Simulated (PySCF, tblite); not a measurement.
# C2H2: deprotonation, NMR shifts

Aim: compute the deprotonation, NMR shifts of C2H2 (`C#C`).

Programs: tblite 0.8.0 and PySCF 2.14.0, with routines of our own; each step states its level. All values are computed. Atoms count from 0.

## Step 1: The starting structure

4 atoms, charge 0, multiplicity 1; geometry from: start built from the parent or by distance geometry.

## Step 2: Geometry optimisation with GFN2-xTB

Job settings and geometry (Å):

```
{"job": {"kind": "relax", "xc": "GFN2-xTB", "basis": "xTB"}, "charge": 0, "multiplicity": 1}
C     -0.537100     0.070500    -0.190800
C      0.550100    -0.069200     0.165700
H     -1.535700     0.213000    -0.536200
H      1.543200    -0.204800     0.515600
```

Started as:

```bash
$ OMP_NUM_THREADS=1 python redox_run.py task.json out
```

This one command runs all jobs of the session in turn.

What it wrote:

```text
step      E/eV     max force
  0    -141.57026    5.913
  1    -140.72728   13.541
  2    -141.67313    1.586
  3    -141.68235    0.489
  4    -141.68326    0.034
  5    -141.68329    0.030
  6    -141.68345    0.025
  7    -141.68347    0.020
  8    -141.68348    0.004
```

Relaxation path: (the energy doesn't fall at every step)

| step | energy from step 0 (eV) | largest force (eV/Å) |
| --- | --- | --- |
| 0 | 0.0000 | 5.9130 |
| 1 | 0.8430 | 13.5408 |
| 2 | -0.1029 | 1.5861 |
| 3 | -0.1121 | 0.4889 |
| 4 | -0.1130 | 0.0338 |
| 5 | -0.1130 | 0.0304 |
| 6 | -0.1132 | 0.0250 |
| 7 | -0.1132 | 0.0199 |
| 8 | -0.1132 | 0.0036 |

Close pairs (by a distance rule), those that changed most:

| bond | before (Å) | after (Å) | change (Å) |
| --- | --- | --- | --- |
| C0–C1 | 1.153 | 1.194 | +0.041 |
| C0–H2 | 1.066 | 1.050 | -0.017 |
| C1–H3 | 1.062 | 1.050 | -0.012 |

The final coordinates are the input of the step that follows.

## Step 3: Infrared spectrum with GFN2-xTB

Job settings and geometry (Å):

```
{"job": {"kind": "ir", "xc": "GFN2-xTB", "basis": "xTB"}, "charge": 0, "multiplicity": 1}
C     -0.555408     0.078090    -0.202030
C      0.565619    -0.073193     0.179295
H     -1.541173     0.210863    -0.537211
H      1.551430    -0.206214     0.514238
```

What it wrote:

```text
mode    cm-1     km/mol
  1     491.5      0.00
  2     491.7      0.00
  3     848.5     36.90
  4     848.6     36.90
  5    2156.6      0.00
  6    3353.1      1.00
  7    3429.3      0.00
ZPE 69.499  H(298)-E 79.730  G(298)-E 19.506 kJ/mol  S 201.99 J/(mol K)
```

The strongest bands and the atoms that carry them (share of the mass-weighted mode):

| cm⁻¹ | km/mol | atoms |
| --- | --- | --- |
| 848 | 36.9 | H2 46 %, H3 46 % |
| 849 | 36.9 | H2 46 %, H3 46 % |
| 3353 | 1.0 | H2 46 %, H3 46 % |

## Step 4: Optimising the geometry at PBE0-D3(BJ)/ma-def2-SVP

Job settings and geometry (Å):

```
{"job": {"xc": "PBE0", "basis": "ma-def2-SVP", "d3": "d3bj", "grid": 1, "kind": "geom"}, "charge": 0, "multiplicity": 1}
C     -0.555408     0.078090    -0.202030
C      0.565619    -0.073193     0.179295
H     -1.541173     0.210863    -0.537211
H      1.551430    -0.206214     0.514238
```

What it wrote:

```text
step   0  E = -77.17030326  max force = 0.019939
step   1  E = -77.17180495  max force = 0.004182
step   2  E = -77.17181461  max force = 0.000061
optimisation converged
```

It took 1.1 s on 1 thread of Intel Xeon Platinum 8488C, shared host.

Relaxation path:

| step | energy from step 0 (eV) | largest force component (eV/Å) |
| --- | --- | --- |
| 0 | 0.0000 | 1.0253 |
| 1 | -0.0409 | 0.2150 |
| 2 | -0.0411 | 0.0031 |

Distances of close pairs at the start and the end, largest changes first:

| bond | before (Å) | after (Å) | change (Å) |
| --- | --- | --- | --- |
| C1–H3 | 1.050 | 1.075 | +0.026 |
| C0–H2 | 1.050 | 1.075 | +0.026 |
| C0–C1 | 1.194 | 1.210 | +0.016 |

The next job starts from the end point, and lists it.

| at the end point | value |
| --- | --- |
| point group (found at 0.08 Å tolerance) | Dinfh |
| rotational constants (GHz, main isotopes) | 34.926, 34.926 |
| dipole moment (D) | 0.00 |

## Step 5: Harmonic vibrations (C2H2): PBE0-D3(BJ)/ma-def2-SVP

Job settings and geometry (Å):

```
{"job": {"xc": "PBE0", "basis": "ma-def2-SVP", "d3": "d3bj", "grid": 2, "kind": "hessian"}, "charge": 0, "multiplicity": 1}
C     -0.562975     0.078467    -0.204569
C      0.573210    -0.073672     0.181732
H     -1.572951     0.214151    -0.547994
H      1.583215    -0.209397     0.525128
```

What it wrote:

```text
coarse grid: 3416 points
cycle   1  E = -77.1389989772  dE =  8.062e-02  |g| = 2.635e-01  |ddm| = 2.514e+00
cycle   2  E = -77.1443661173  dE = -5.367e-03  |g| = 2.189e-01  |ddm| = 6.509e-01
cycle   3  E = -77.1582309699  dE = -1.386e-02  |g| = 1.209e-02  |ddm| = 2.167e-01
cycle   4  E = -77.1582778631  dE = -4.689e-05  |g| = 1.339e-03  |ddm| = 1.801e-02
cycle   5  E = -77.1582783679  dE = -5.048e-07  |g| = 7.133e-05  |ddm| = 3.666e-03
final grid: 33160 points
cycle   6  E = -77.1718234695  dE = -7.933e-06  |g| = 2.667e-03  |ddm| = 3.400e-02
cycle   7  E = -77.1718240250  dE = -5.555e-07  |g| = 2.390e-03  |ddm| = 5.277e-03
cycle   8  E = -77.1718257264  dE = -1.701e-06  |g| = 2.236e-04  |ddm| = 2.380e-03
cycle   9  E = -77.1718257282  dE = -1.814e-09  |g| = 2.066e-04  |ddm| = 3.165e-04
cycle  10  E = -77.1718257394  dE = -1.121e-08  |g| = 5.005e-06  |ddm| = 1.551e-04
cycle  11  E = -77.1718257394  dE = -5.159e-12  |g| = 2.059e-07  |ddm| = 7.363e-06
converged SCF energy = -77.1718257394

mode    cm-1
  1     698.7
  2     698.7
  3     777.6
  4     777.6
  5    2075.3
  6    3421.7
  7    3526.0
ZPE 71.630  H(298)-E 81.348  G(298)-E 21.837 kJ/mol  S 199.60 J/(mol K)
```

It took 6.2 s on 1 thread of Intel Xeon Platinum 8488C, shared host; peak memory 0.52 GiB.

Zero-point energy 71.63 kJ/mol (xTB gave 69.50).

## Step 6: Single point (C2H2): wB97X-D3(BJ)/ma-def2-TZVP

Geometry: PBE0-D3(BJ)/ma-def2-SVP.

Job settings and geometry (Å):

```
{"job": {"kind": "sp", "xc": "wB97X", "basis": "ma-def2-TZVP", "d3": "d3bj", "grid": 2}, "charge": 0, "multiplicity": 1}
C     -0.562975     0.078467    -0.204569
C      0.573210    -0.073672     0.181732
H     -1.572951     0.214151    -0.547994
H      1.583215    -0.209397     0.525128
```

What it wrote:

```text
coarse grid: 3416 points
cycle   1  E = -77.3827347897  dE =  8.099e-02  |g| = 2.277e-01  |ddm| = 1.732e+00
cycle   2  E = -77.3946806441  dE = -1.195e-02  |g| = 1.012e-01  |ddm| = 2.303e-01
cycle   3  E = -77.3971010759  dE = -2.420e-03  |g| = 1.649e-02  |ddm| = 8.037e-02
cycle   4  E = -77.3971872294  dE = -8.615e-05  |g| = 2.319e-03  |ddm| = 4.095e-02
cycle   5  E = -77.3971896257  dE = -2.396e-06  |g| = 2.447e-04  |ddm| = 8.409e-03
final grid: 33160 points
cycle   6  E = -77.3919826615  dE = -1.181e-05  |g| = 1.016e-03  |ddm| = 2.980e-02
cycle   7  E = -77.3919828675  dE = -2.060e-07  |g| = 3.587e-04  |ddm| = 1.984e-03
cycle   8  E = -77.3919828941  dE = -2.668e-08  |g| = 1.019e-04  |ddm| = 5.621e-04
cycle   9  E = -77.3919828972  dE = -3.003e-09  |g| = 1.659e-05  |ddm| = 1.685e-04
converged SCF energy = -77.3919828972
```

Wall time 1.2 s (1 thread of Intel Xeon Platinum 8488C, shared host).

Orbitals, density, ELF and potential are computed afterwards from the orbital file.

Frontier orbitals at wB97X/ma-def2-TZVP, with the share of their density that lies nearest to each atom:

| orbital | energy (eV) | lies on |
| --- | --- | --- |
| HOMO | -10.91 | C0, C1 about 46 % each |
| LUMO | 1.41 | H2, H3 about 41 % each; C0, C1 about 9 % each |

ELF in a plane through or near 4 of the atoms.

Values, 10 rows by 14 columns:
```
0.00 0.00 0.00 0.00 0.00 0.00 0.00 0.00 0.00 0.00 0.00 0.00 0.00 0.00
0.00 0.00 0.00 0.00 0.01 0.04 0.17 0.20 0.11 0.02 0.00 0.00 0.00 0.00
0.00 0.00 0.00 0.01 0.07 0.18 0.47 0.55 0.34 0.11 0.04 0.00 0.00 0.00
0.00 0.00 0.02 0.56 0.74 0.59 0.73 0.80 0.63 0.66 0.72 0.19 0.00 0.00
0.00 0.00 0.30 0.98 0.99 0.89 0.25 0.81 0.26 0.99 0.99 0.86 0.00 0.00
0.00 0.00 0.42 0.99 1.00 0.89 0.47 0.56 0.67 1.00 1.00 0.91 0.00 0.00
0.00 0.00 0.13 0.90 0.95 0.79 0.75 0.85 0.63 0.90 0.95 0.64 0.00 0.00
0.00 0.00 0.00 0.11 0.29 0.36 0.62 0.70 0.50 0.32 0.25 0.02 0.00 0.00
0.00 0.00 0.00 0.00 0.03 0.12 0.37 0.44 0.26 0.07 0.01 0.00 0.00 0.00
0.00 0.00 0.00 0.00 0.00 0.01 0.03 0.05 0.02 0.00 0.00 0.00 0.00 0.00
```
The map spans 8.6 Å across and 5.2 Å up, centred on the molecule. Atoms in the plane (x, y in Å): C0 (-0.6, 0.0), C1 (0.6, 0.0), H2 (-1.7, 0.0), H3 (1.7, 0.0).

log10 of the density (e/Å³) in the same plane.

Values, 10 rows by 14 columns:
```
-4.0 -4.0 -4.0 -4.0 -3.6 -3.2 -3.0 -2.9 -3.0 -3.4 -3.8 -4.0 -4.0 -4.0
-4.0 -4.0 -4.0 -3.3 -2.8 -2.4 -2.1 -2.1 -2.2 -2.6 -3.0 -3.6 -4.0 -4.0
-4.0 -4.0 -3.4 -2.7 -2.1 -1.7 -1.4 -1.4 -1.5 -1.9 -2.4 -3.1 -4.0 -4.0
-4.0 -4.0 -2.7 -1.8 -1.2 -0.8 -0.5 -0.5 -0.6 -1.0 -1.5 -2.3 -3.5 -4.0
-4.0 -3.7 -2.3 -1.2 -0.2  0.1  0.3  0.3  0.3  0.0 -0.6 -1.7 -3.2 -4.0
-4.0 -3.7 -2.2 -1.0  0.2  0.3  1.4  0.4  1.4  0.3 -0.4 -1.6 -3.1 -4.0
-4.0 -3.9 -2.5 -1.5 -0.7 -0.3 -0.1 -0.1 -0.1 -0.5 -1.0 -2.0 -3.3 -4.0
-4.0 -4.0 -3.1 -2.3 -1.7 -1.3 -1.0 -0.9 -1.1 -1.4 -1.9 -2.7 -3.8 -4.0
-4.0 -4.0 -3.6 -2.9 -2.4 -1.9 -1.7 -1.6 -1.7 -2.1 -2.6 -3.3 -4.0 -4.0
-4.0 -4.0 -4.0 -3.7 -3.2 -2.8 -2.6 -2.5 -2.6 -3.0 -3.4 -4.0 -4.0 -4.0
```
The map spans 8.6 Å across and 5.2 Å up, centred on the molecule. Atoms in the plane (x, y in Å): C0 (-0.6, 0.0), C1 (0.6, 0.0), H2 (-1.7, 0.0), H3 (1.7, 0.0).

On the surface of density 0.002 e/bohr³ the electrostatic potential runs from -0.78 V near C1 to 1.84 V near H3.

## Step 7: Relaxing the molecule with GFN2-xTB

This step treats C2H−, `[C-]#C`.

Job settings and geometry (Å):

```
{"job": {"kind": "relax", "xc": "GFN2-xTB", "basis": "xTB"}, "charge": -1, "multiplicity": 1}
C     -0.546700     0.072300    -0.209900
C      0.562500    -0.065000     0.158700
H      1.600700    -0.217000     0.528300
```

What it wrote:

```text
step      E/eV     max force
  0    -130.24535    5.314
  1    -129.97078    8.088
  2    -130.35990    1.446
  3    -130.36929    0.429
  4    -130.37031    0.066
  5    -130.37045    0.062
  6    -130.37061    0.034
  7    -130.37066    0.037
  8    -130.37074    0.023
  9    -130.37075    0.007
```

Step by step: (the energy doesn't fall at every step)

| step | energy from step 0 (eV) | largest force (eV/Å) |
| --- | --- | --- |
| 0 | 0.0000 | 5.3135 |
| 1 | 0.2746 | 8.0876 |
| 2 | -0.1146 | 1.4464 |
| 3 | -0.1239 | 0.4295 |
| 4 | -0.1250 | 0.0660 |
| 5 | -0.1251 | 0.0623 |
| 6 | -0.1253 | 0.0344 |
| 7 | -0.1253 | 0.0370 |
| 8 | -0.1254 | 0.0228 |
| 9 | -0.1254 | 0.0073 |

Close pairs (by a distance rule), those that changed most:

| bond | before (Å) | after (Å) | change (Å) |
| --- | --- | --- | --- |
| C0–C1 | 1.177 | 1.226 | +0.049 |
| C1–H2 | 1.112 | 1.117 | +0.004 |

The end geometry stands in the next job.

## Step 8: Harmonic vibrations with GFN2-xTB

Job settings and geometry (Å):

```
{"job": {"kind": "ir", "xc": "GFN2-xTB", "basis": "xTB"}, "charge": -1, "multiplicity": 1}
C     -0.577304     0.080237    -0.224324
C      0.572880    -0.074557     0.170852
H      1.620836    -0.215358     0.530656
```

What it wrote:

```text
mode    cm-1     km/mol
  1     683.6      0.01
  2     683.6      0.01
  3    1994.7      9.15
  4    2501.5    822.52
ZPE 35.071  H(298)-E 44.376  G(298)-E -15.706 kJ/mol  S 201.52 J/(mol K)
```

Which atoms move in the most intense modes:

| cm⁻¹ | km/mol | atoms |
| --- | --- | --- |
| 1995 | 9.2 | C0 51 %, C1 39 % |
| 2502 | 822.5 | H2 86 %, C1 13 % |

## Step 9: Optimising the geometry at PBE0-D3(BJ)/ma-def2-SVP

This step treats C₂H−, `[C-]#C`.

Job settings and geometry (Å):

```
{"job": {"xc": "PBE0", "basis": "ma-def2-SVP", "d3": "d3bj", "grid": 1, "kind": "geom"}, "charge": -1, "multiplicity": 1}
C     -0.577304     0.080237    -0.224324
C      0.572880    -0.074557     0.170852
H      1.620836    -0.215358     0.530656
```

What it wrote:

```text
step   0  E = -76.55849486  max force = 0.067082
step   1  E = -76.55771298  max force = 0.026022
step   2  E = -76.55918881  max force = 0.010606
step   3  E = -76.55989750  max force = 0.007240
step   4  E = -76.56047432  max force = 0.001276
step   5  E = -76.56047638  max force = 0.000042
optimisation converged
```

Run time: 1.5 s. Hardware: 1 thread of Intel Xeon Platinum 8488C, shared host.

Relaxation path: (the energy doesn't fall at every step)

| step | energy from step 0 (eV) | largest force component (eV/Å) |
| --- | --- | --- |
| 0 | 0.0000 | 3.4495 |
| 1 | 0.0213 | 1.3381 |
| 2 | -0.0189 | 0.5454 |
| 3 | -0.0382 | 0.3723 |
| 4 | -0.0539 | 0.0656 |
| 5 | -0.0539 | 0.0022 |

Close pairs (by a distance rule), those that changed most:

| bond | before (Å) | after (Å) | change (Å) |
| --- | --- | --- | --- |
| C1–H2 | 1.117 | 1.080 | -0.037 |
| C0–C1 | 1.226 | 1.251 | +0.025 |

The end geometry stands in the next job.

| at the end point | value |
| --- | --- |
| point group (found at 0.08 Å tolerance) | Cinfv |
| rotational constants (GHz, main isotopes) | 41.405, 41.405 |

(Part 1 of 2 ends here.)
